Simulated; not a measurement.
Reaction: C2H7N (N-methylmethanamine, SMILES CNC) → C2H6N (SMILES [CH2]NC, doublet) + H (doublet) (the C-H bond breaks)
Each species at its own B3LYP-D3(BJ)/def2-TZVP minimum.

Property: bond dissociation energy (enthalpy at 298 K, B3LYP-D3(BJ) rigid-rotor harmonic-oscillator terms), in kcal/mol. UHF or UKS for unpaired electrons; spin-orbit terms are left out. CBS(X,Y): correlation extrapolated as X^-3, Hartree-Fock from the larger set. A bracket is a step between two methods taken in the basis named. Functionals run without relativity, which enters their misses. Double hybrids freeze cores in their MP2 part. '+ core + X2C': CCSD(T) terms for core correlation (cc-pwCVTZ) and scalar relativity (cc-pVTZ-DK). Where a partner has so few electrons that a lower coupled-cluster level is exact, that level stands in.

CCSD(T)/CBS(cc-pVTZ,cc-pVQZ) + [CCSDT(Q) - CCSD(T)]/cc-pVDZ + core + X2C gives 92.7 kcal/mol.

### Question
How far off this value is PBE/def2-TZVPD, in which direction, and which of these levels come nearer: r2SCAN/def2-TZVPD, B3LYP/def2-TZVPD, PBE0/def2-TZVPD, B2PLYP/def2-TZVPD, CCSD(T)/CBS(cc-pVTZ,cc-pVQZ) + core + X2C?

### Answer
PBE gives 86.5 kcal/mol, 6.2 kcal/mol below it. Differences of the others: r2SCAN/def2-TZVPD -5.9; B3LYP/def2-TZVPD -4.1; PBE0/def2-TZVPD -5.1; B2PLYP/def2-TZVPD -3.6; CCSD(T)/CBS(cc-pVTZ,cc-pVQZ) + core + X2C 0.1 kcal/mol. Nearer than PBE: r2SCAN/def2-TZVPD, B3LYP/def2-TZVPD, PBE0/def2-TZVPD, B2PLYP/def2-TZVPD, CCSD(T)/CBS(cc-pVTZ,cc-pVQZ) + core + X2C.
